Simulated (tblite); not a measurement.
# IPEA1-xTB run of C2H4ClNO (SMILES N/C(Cl)=C\O)

Aim: the vertical ionisation energy of C2H4ClNO at IPEA1-xTB, from 2 runs. Input form: a Python script.

The calculation is run with tblite 0.8.0.

32 further runs of the same task are left out: 32 set aside as unsound or not needed.

### 1 The structure to begin with

C2H4ClNO: 9 atoms, total charge 0, spin state singlet. SMILES: `N/C(Cl)=C\O`. The coordinates come from a GFN2-xTB relaxation. This is one conformer, not always the lowest.

Bond lengths: N1–C2 1.401 Å, C2–Cl3 1.766 Å, C2–C4 1.329 Å, C4–O5 1.349 Å, N1–H6 1.016 Å, N1–H7 1.016 Å, C4–H8 1.077 Å, O5–H9 0.969 Å. Angles: N1–C2–Cl3 118.5°, N1–C2–C4 122.1°, Cl3–C2–C4 119.4°, C2–C4–O5 123.0°, C2–N1–H6 111.8°, C2–N1–H7 111.7°, C2–C4–H8 123.4°, O5–C4–H8 113.6°, C4–O5–H9 107.9°, H6–N1–H7 107.6°.

### 2 Energy and gradient at IPEA1-xTB

File input.xyz:

```xyz
9
start geometry
N      0.778590     0.966760     0.065620
C      0.298870    -0.275410    -0.369550
Cl     1.240550    -1.171630    -1.564700
C     -0.836420    -0.793730     0.088240
O     -1.610190    -0.173440     1.002530
H      0.829400     1.638520    -0.695180
H      1.707360     0.889900     0.470110
H     -1.226060    -1.745070    -0.233090
H     -1.182110     0.664100     1.236010
```

File calc.py:

```python
import json
import numpy as np
from tblite.interface import Calculator
from tblite.interface import symbols_to_numbers

symbols = list(map(str, np.loadtxt("input.xyz", skiprows=2, usecols=0, dtype=str, ndmin=1)))
numbers = np.array(symbols_to_numbers(symbols))
positions = np.loadtxt("input.xyz", skiprows=2, usecols=(1, 2, 3), ndmin=2) / 0.5291772

calc = Calculator("IPEA1-xTB", numbers, positions, charge=0, uhf=0)
calc.set("accuracy", 0.1)
calc.add("spin-polarization", 1.0)
sp = calc.singlepoint()

print(f"Energy: {sp.get('energy') * 627.5095:.8f} kcal/mol")
eps = np.atleast_2d(sp.get("orbital-energies")) * 27.211386
occ = np.atleast_2d(sp.get("orbital-occupations"))
filled = occ.sum(axis=0) if eps.shape[0] == 1 else occ[0]
homo = np.nonzero(filled > 0.5)[0].max()
print("  MO   occupation   energy/eV")
for i in range(max(0, homo - 4), min(eps.shape[1], homo + 5)):
    print(f"{i + 1:4d} {filled[i]:10.4f} {eps[0, i]:12.4f}")
mu = sp.get("dipole") * 2.541746
print(f"dipole: {np.linalg.norm(mu):.4f} D, components " + " ".join(f"{c:.4f}" for c in mu))
q = sp.get("charges")
g = sp.get("gradient")
print("atom     charge      dE/dx        dE/dy        dE/dz   (Eh/bohr)")
for i, s in enumerate(symbols):
    print(f"{s:<2}{i + 1:<3} {q[i]:9.4f} {g[i, 0]:12.7f} {g[i, 1]:12.7f} {g[i, 2]:12.7f}")
print(f"gradient norm {np.linalg.norm(g):.6f} Eh/bohr")
out = {k: np.asarray(sp.get(k)).tolist() for k in ("energy", "gradient", "charges", "dipole", "orbital-energies", "orbital-occupations")}
out.update(symbols=symbols, positions=(positions * 0.529177210903).tolist())
json.dump(out, open("results.json", "w"))
```

Started as:

```sh
$ python calc.py
```

Output:

```text
------------------------------------------------------------
  cycle        total energy    energy error   density error
------------------------------------------------------------
      1     -19.75363543363  -1.9961896E+01   3.7031994E-01
      2     -19.91880413198  -1.6516870E-01   1.9774348E-01
      3     -19.88613065687   3.2673475E-02   1.0508509E-01
      4     -19.90188927025  -1.5758613E-02   6.2325224E-02
      5     -19.94273249457  -4.0843224E-02   8.6592977E-03
      6     -19.94314601582  -4.1352125E-04   1.8467445E-03
      7     -19.94316061892  -1.4603095E-05   7.6807736E-04
      8     -19.94316332747  -2.7085569E-06   1.0539246E-04
      9     -19.94316336253  -3.5056388E-08   6.3481040E-05
     10     -19.94316338531  -2.2779663E-08   9.6464537E-06
     11     -19.94316338601  -7.0210504E-10   1.3684543E-06
------------------------------------------------------------

 total:                                   0.026 sec
Energy: -12514.52448477 kcal/mol
  MO   occupation   energy/eV
  11     1.0000     -14.3327
  12     1.0000     -13.2208
  13     1.0000     -12.6608
  14     1.0000     -12.0415
  15     1.0000     -10.7456
  16     0.0000      -6.2875
  17     0.0000      -5.1900
  18     0.0000      -4.8653
  19     0.0000      -4.7613
dipole: 2.7937 D, components 0.6048 2.5145 1.0563
atom     charge      dE/dx        dE/dy        dE/dz   (Eh/bohr)
N 1     -0.3117    0.0017568    0.0165456    0.0091567
C 2      0.0694   -0.0028751    0.0047831    0.0046287
Cl3     -0.2012    0.0108838   -0.0136524   -0.0157181
C 4      0.0633   -0.0020644   -0.0033337   -0.0004074
O 5     -0.2895   -0.0080621    0.0012699    0.0061012
H 6      0.1747    0.0002531   -0.0061094    0.0033830
H 7      0.1749   -0.0054974   -0.0012869   -0.0044200
H 8      0.0858    0.0014113    0.0028594    0.0007282
H 9      0.2345    0.0041941   -0.0010757   -0.0034523
gradient norm 0.035016 Eh/bohr
```

Wall time 0.37 s (1 thread of Intel Xeon at 2.50GHz (Skylake/Cascade Lake), shared host).

### 3 The doublet cation at the same level

File run.py:

```python
import json
import numpy as np
from tblite.interface import Calculator
from tblite.interface import symbols_to_numbers

geometry = """
N      0.778590     0.966760     0.065620
C      0.298870    -0.275410    -0.369550
Cl     1.240550    -1.171630    -1.564700
C     -0.836420    -0.793730     0.088240
O     -1.610190    -0.173440     1.002530
H      0.829400     1.638520    -0.695180
H      1.707360     0.889900     0.470110
H     -1.226060    -1.745070    -0.233090
H     -1.182110     0.664100     1.236010
"""
lines = [l.split() for l in geometry.strip().splitlines()]
symbols = [l[0] for l in lines]
numbers = np.array(symbols_to_numbers(symbols))
positions = np.array([l[1:4] for l in lines], float) / 0.5291772

xtb = Calculator("IPEA1-xTB", numbers, positions, charge=1, uhf=1)
xtb.set("verbosity", 0)
xtb.set("accuracy", 0.1)
xtb.add("spin-polarization", 1.0)
sp = xtb.singlepoint()

print(f"Total energy: {sp.get('energy') * 627.5095:.8f} kcal/mol")
eps = np.atleast_2d(sp.get("orbital-energies")) * 27.211386
occ = np.atleast_2d(sp.get("orbital-occupations"))
filled = occ.sum(axis=0) if eps.shape[0] == 1 else occ[0]
homo = np.nonzero(filled > 0.5)[0].max()
print(f"HOMO {eps[0, homo]:.4f} eV")
if homo + 1 < eps.shape[1]:
    print(f"LUMO {eps[0, homo + 1]:.4f} eV, gap {eps[0, homo + 1] - eps[0, homo]:.4f} eV")
mu = sp.get("dipole") * 2.541746
print(f"dipole: {np.linalg.norm(mu):.4f} D, components " + " ".join(f"{c:.4f}" for c in mu))
q = sp.get("charges")
g = sp.get("gradient")
print("atom     charge      dE/dx        dE/dy        dE/dz   (Eh/bohr)")
for i, s in enumerate(symbols):
    print(f"{s:<2}{i + 1:<3} {q[i]:9.4f} {g[i, 0]:12.7f} {g[i, 1]:12.7f} {g[i, 2]:12.7f}")
print(f"gradient norm {np.linalg.norm(g):.6f} Eh/bohr")
out = {k: np.asarray(sp.get(k)).tolist() for k in ("energy", "gradient", "charges", "dipole", "orbital-energies", "orbital-occupations")}
out.update(symbols=symbols, positions=(positions * 0.529177210903).tolist())
json.dump(out, open("results.json", "w"))
```

Started as:

```sh
$ python run.py
```

Output:

```text
Total energy: -12203.25472647 kcal/mol
HOMO -16.5641 eV
LUMO -11.8375 eV, gap 4.7266 eV
dipole: 1.4539 D, components 1.2102 0.1859 -0.7840
atom     charge      dE/dx        dE/dy        dE/dz   (Eh/bohr)
N 1     -0.2649    0.0156445    0.0377842    0.0120186
C 2      0.1607   -0.0804366   -0.0309911    0.0360977
Cl3      0.1310    0.0279033   -0.0244154   -0.0357014
C 4      0.1567    0.0821548   -0.0058189   -0.0582208
O 5     -0.1491   -0.0455475    0.0312545    0.0497472
H 6      0.2425    0.0009739   -0.0065171    0.0035179
H 7      0.2395   -0.0072108   -0.0003402   -0.0027745
H 8      0.1802    0.0031113    0.0060154    0.0016465
H 9      0.3035    0.0034071   -0.0069713   -0.0063312
gradient norm 0.170773 Eh/bohr
```

Run time: 0.31 s. Hardware: 1 thread of Intel Xeon at 2.50GHz (Skylake/Cascade Lake), shared host.

### 4 What came out

At IPEA1-xTB:

| quantity | value |
| --- | --- |
| singlet C2H4ClNO: total energy | -19.94316 Eh |
| singlet C2H4ClNO: dipole moment | 2.79 D |
| singlet C2H4ClNO: HOMO energy | -10.75 eV |
| singlet C2H4ClNO: LUMO energy | -6.29 eV |
| singlet C2H4ClNO: HOMO–LUMO gap | 4.46 eV |
| singlet C2H4ClNO: largest force on an atom | 1.208 eV/Å |
| doublet cation: total energy | -19.44712 Eh |
| doublet cation: HOMO energy (as the program lists it) | -16.56 eV |
| doublet cation: LUMO energy (as the program lists it) | -11.84 eV |
| doublet cation: largest force on an atom | 5.186 eV/Å |
| vertical ionisation energy (to the doublet cation) | 13.498 eV |

**Reading.** The vertical ionisation energy comes to 13.50 eV (311 kcal/mol). The largest force (singlet C2H4ClNO) is 1.21 eV/Å: the shape isn't a stationary point for this species at this level. xTB total energies overstate such differences by several eV unless an empirical shift is taken off; none is applied here.
